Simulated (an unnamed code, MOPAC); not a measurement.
Gas-phase reaction in SMILES: C[CH]C → C([CH2])C

Wanted: isomerisation energy (enthalpy at 298 K), in kcal/mol. Terms: open shells spin-unrestricted; valence correlation only; spin-orbit terms left out; non-relativistic; dispersion terms only where a functional's name holds one. CBS(X,Y): correlation extrapolated as X^-3; Hartree-Fock from the larger set. [CCSD(T)-MP2]/basis is that difference in the basis named. Ab initio and DFT rows: single points at B3LYP-D3(BJ) geometries (unnamed code), with unscaled harmonic terms from B3LYP/6-31G* at its own minima. Semi-empirical rows: MOPAC heats of formation at their own minima for 298 K.

```tsv
species	coefficient	E at B3LYP/STO-3G (unnamed code), Eh	E at wB97M-V/def2-TZVPD (unnamed code), Eh	H(298 K) - E, kcal/mol	heat of formation at AM1 (MOPAC), kcal/mol
C[CH]C	-1	-117.05331	-118.43461	59.41	3.34
[CH2]CC	+1	-117.04585	-118.42841	59.53	8.74
```

Coupled cluster (unnamed code) is a level with limits of its own, used here on species with T1 under 0.025 (0.045 for open shells) and stable references: RI-MP2/CBS(cc-pVTZ,cc-pVQZ)+[CCSD(T)-MP2]/cc-pVTZ. Value to compare with, RI-MP2/CBS(cc-pVTZ,cc-pVQZ)+[CCSD(T)-MP2]/cc-pVTZ (unnamed code): 3.2 kcal/mol. 1 Eh = 627.5095 kcal/mol.

Problem. Compute it at each level from the table, and compare with RI-MP2/CBS(cc-pVTZ,cc-pVQZ)+[CCSD(T)-MP2]/cc-pVTZ (unnamed code).

Solution. 
- B3LYP/STO-3G: the sum of coefficient times E is 0.00746 Eh, or 4.68 kcal/mol; the thermal terms add 0.12. Result: 4.8 kcal/mol. Its difference against RI-MP2/CBS(cc-pVTZ,cc-pVQZ)+[CCSD(T)-MP2]/cc-pVTZ (unnamed code) is 1.6 kcal/mol.
- wB97M-V/def2-TZVPD: the sum of coefficient times E is 0.00620 Eh, or 3.89 kcal/mol; the thermal terms add 0.12. Result: 4.0 kcal/mol. Its difference against RI-MP2/CBS(cc-pVTZ,cc-pVQZ)+[CCSD(T)-MP2]/cc-pVTZ (unnamed code) is 0.8 kcal/mol.
- AM1: the sum of coefficient times heat of formation is 5.40 kcal/mol; it needs no thermal term. Its difference against RI-MP2/CBS(cc-pVTZ,cc-pVQZ)+[CCSD(T)-MP2]/cc-pVTZ (unnamed code) is 2.2 kcal/mol.
